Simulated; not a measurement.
A calculation on HgO (Pnma, No. 62) returned bulk modulus 15.9 GPa, cohesive energy 1.96 eV/atom.

Question: Which level of theory produced these numbers?
A) r²SCAN
B) PBEsol
C) LDA
D) PBE

Answer: D, PBE

The others give: PBEsol 33.8 GPa, 2.34 eV/atom; LDA 49.6 GPa, 2.91 eV/atom; r²SCAN 36.1 GPa, 2.05 eV/atom.

Unless a cell is named, each level is at its own relaxed cell (LDA 15.42, PBE 18.74, PBEsol 16.45, r²SCAN 16.75 Å³/atom).

Caveats: the bulk modulus is −V dP/dV from two relaxed cells at ±2 % in volume (PBEsol, LDA, r²SCAN, PBE); the cell is over a tenth larger than the published one: the level's own overestimate first of all, though another phase or state, or a fault of the published cell, is possible (PBE). The program's density-functional and Hartree–Fock values are scalar-relativistic unless marked +SOC, with PAW data made under PBE.
